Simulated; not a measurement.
From input file to script: C₄H₇FO, SMILES CO/C=C/CF.

```yaml
crystal:
  periodic: [false, false, false]
  atoms:
    - { symbol: C, position_ang: [2.24396, 0.11112, 0.40246] }
    - { symbol: O, position_ang: [1.50234, 0.2516, -0.80582] }
    - { symbol: C, position_ang: [0.10631, 0.14686, -0.90113] }
    - { symbol: C, position_ang: [-0.6858, -0.10059, 0.14943] }
    - { symbol: C, position_ang: [-2.169, -0.20634, -0.01318] }
    - { symbol: F, position_ang: [-2.68257, 0.99907, -0.45603] }
    - { symbol: H, position_ang: [3.32322, 0.24301, 0.18287] }
    - { symbol: H, position_ang: [2.08948, -0.90213, 0.82995] }
    - { symbol: H, position_ang: [1.93275, 0.88646, 1.13411] }
    - { symbol: H, position_ang: [-0.34018, 0.27454, -1.87964] }
    - { symbol: H, position_ang: [-0.27031, -0.2384, 1.13874] }
    - { symbol: H, position_ang: [-2.41557, -1.00544, -0.74401] }
    - { symbol: H, position_ang: [-2.63463, -0.45975, 0.96224] }
basis:
  gaussian:
    orbitals: def2-SVP
hamiltonian:
  xc: b3lyp
  dispersion: d4
relax:
  f_tol: 0.01
  max_steps: 100
```

The cells in order, each with its output:

**Cell 1**
```python
import dft as az
import numpy as np
from rdkit import Chem
from rdkit.Chem import AllChem
```

**Cell 2**
```python
BASIS = "def2-SVP"
XC = "b3lyp"
VDW = "d4"
```

**Cell 3**
```python
# start geometry from RDKit
rd = Chem.AddHs(Chem.MolFromSmiles("CO/C=C/CF"))
AllChem.EmbedMolecule(rd, randomSeed=76)
AllChem.UFFOptimizeMolecule(rd)
molecule = az.Crystal.molecule()
for atom, xyz in zip(rd.GetAtoms(), rd.GetConformer().GetPositions()):
    molecule = molecule.atom(atom.GetSymbol(), xyz.round(5).tolist())
```

**Cell 4**
```python
setup = molecule.calculation().basis(gaussian=BASIS).functional(XC, dispersion=VDW)
symbols = [site.symbol for site in molecule.cartesian_sites]
start = np.array([site.position_ang for site in molecule.cartesian_sites], dtype=float)
def progress(event):
    if event["event"] == "relax_step":
        row = event["data"]
        print(f"step {row['step']:3d}  E = {row['lagrangian_ev']:.6f} eV  largest force component {row['allowed_force_max_ev_ang']:.4f} eV/A")
```

**Cell 5**
```python
r = setup.relax(force_tolerance=0.01, max_steps=100).session().plan().execute(on_event=progress).report
end = np.array(r["positions_ang"])
```
Output:
```text
step   1  E = -9018.274848 eV  largest force component 2.1572 eV/A
step   2  E = -9018.496790 eV  largest force component 0.8525 eV/A
step   3  E = -9018.516607 eV  largest force component 0.3171 eV/A
step   4  E = -9018.522639 eV  largest force component 0.1400 eV/A
step   5  E = -9018.530423 eV  largest force component 0.0745 eV/A
step   6  E = -9018.536137 eV  largest force component 0.6127 eV/A
step   7  E = -9018.575227 eV  largest force component 0.4895 eV/A
step   8  E = -9018.594180 eV  largest force component 0.2224 eV/A
step   9  E = -9018.596964 eV  largest force component 0.4591 eV/A
step  10  E = -9018.602761 eV  largest force component 0.1988 eV/A
step  11  E = -9018.604638 eV  largest force component 0.0719 eV/A
step  12  E = -9018.604995 eV  largest force component 0.0165 eV/A
step  13  E = -9018.605025 eV  largest force component 0.0108 eV/A
step  14  E = -9018.605038 eV  largest force component 0.0064 eV/A
```

**Cell 6**
```python
print(f"E = {r['free_energy_ev']:.6f} eV = {r['free_energy_ev'] / 27.211386246:.7f} Ha")
print("converged:", r["converged"], " doubts:", r["published_state_doubts"] or "none")

print("final positions (A) and the move of each atom")
for symbol, xyz, old in zip(symbols, end, start):
    print(f"{symbol:2s} {xyz[0]:10.5f} {xyz[1]:10.5f} {xyz[2]:10.5f}   {np.linalg.norm(xyz - old):7.4f}")
with open("c4h7fo_opt.xyz", "w") as handle:
    handle.write(f"{len(symbols)}\nrelaxed C4H7FO\n")
    handle.writelines(f"{s:2s} {x:11.6f} {y:11.6f} {z:11.6f}\n" for s, (x, y, z) in zip(symbols, end))
```
Output:
```text
E = -9018.605264 eV = -331.4276304 Ha
converged: True  doubts: none
final positions (A) and the move of each atom
C     2.17653    0.14693    0.37392    0.0815
O     1.52861    0.00071   -0.87266    0.2610
C     0.18732   -0.07398   -0.88042    0.2361
C    -0.65608   -0.05420    0.16600    0.0575
C    -2.13072   -0.15478   -0.02438    0.0652
F    -2.77132    1.02687    0.33782    0.7993
H     3.25408    0.19278    0.16913    0.0866
H     1.96634   -0.71054    1.03821    0.3086
H     1.86078    1.07411    0.88434    0.3206
H    -0.18337   -0.17023   -1.90685    0.4724
H    -0.29474    0.05391    1.19156    0.2980
H    -2.37697   -0.37379   -1.07862    0.7158
H    -2.56046   -0.95776    0.60194    0.6191
```

Notes:
- These settings explore the input space; basis and method may be short of convergence.
- The end point is the stationary point reached from this start; no frequency run checks that it is a minimum, and the basis set is modest.
- b3lyp holds the VWN-RPA fit, as in Gaussian; the form of ORCA and Turbomole is b3lyp5.
- It ran for 92 s on 1 thread of Arm Neoverse V1, with other jobs on the host, peak memory 0.4 GiB.

(Lines on the test bed's own set-up are left out of the output.)
